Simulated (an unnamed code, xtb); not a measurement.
**C3H2ClF: which of two isomers lies lower**

Structure I: `F[C@@H]1C=C1Cl`, a singlet. Structure II: `FC1(Cl)C=C1`, a singlet. Both are isolated molecules in the gas phase, relaxed with r2SCAN-D4/def2-SVP.

Energies in hartree; the thermal terms are from r2SCAN-D4/def2-SVP harmonic frequencies (ideal gas, rigid rotor, one conformer each, 298.15 K, 1 atm) and include the zero-point energy:

```
                              I           II
E, CCSD(T)/def2-SVP  −674.046476  −674.048080
    E, MP2/def2-SVP  −673.992753  −673.994157
  E, MP2/def2-TZVPP  −674.605518  −674.606436
  zero-point energy     0.040240     0.039284
       H(298 K) − E     0.045885     0.044876
       G(298 K) − E     0.011706     0.011156
```

Question: Correct the CCSD(T) difference for the basis set by the MP2 change, then work out ΔE, ΔE₀, ΔH and ΔG for I → II in kcal/mol (1 Eh = 627.51 kcal/mol) and the equilibrium ratio [II]/[I].

Answer: 1. Differences II − I: CCSD(T) −0.001604, MP2 in the small set −0.001404, MP2 in the large set −0.000918 Eh.
2. ΔE = −0.001604 + (−0.000918 − (−0.001404)) = −0.001118 Eh = −0.70 kcal/mol.
3. ΔE₀ = ΔE + ΔZPE = −0.001118 + (−0.000956) Eh = −1.30 kcal/mol.
4. ΔH = ΔE + (−0.001009) Eh = −1.33 kcal/mol.
5. ΔG = ΔE + (−0.000550) Eh = −1.05 kcal/mol, so ΔS = (ΔH − ΔG)/T = −4.0 J/(mol K).
6. kT = 0.9442 mEh, so K = [II]/[I] = exp(−ΔG/kT) = exp(+1.77) ≈ 5.9.

Structure II is favoured at this temperature. An error of 1 kcal/mol in ΔG would change K by a factor of 5.4. Mirror images and further conformers aren't counted.

As drawn, both hold the same kinds of bond in the same numbers.

Other levels gave ΔE = +2.6 (GFN2-xTB); −7.4 (HF/STO-3G, GFN2-xTB geometries); −1.5 (r2SCAN-D4/def2-SVP//GFN2-xTB); −1.7 (r2SCAN-D4/def2-SVP); −2.2 (HF/def2-SVP); −0.9 (MP2/def2-SVP); −1.0 (CCSD(T)/def2-SVP) kcal/mol. The correlated steps freeze 9 core orbitals. Programs: unnamed code, xtb 6.7.1.

Wall times with 7 atoms in the input: unnamed code (12 runs), 0.17 to 56 s each. They ran on 2 threads of Intel Xeon at 2.7 GHz. The hosts were shared with other jobs. The unnamed code was a development build.
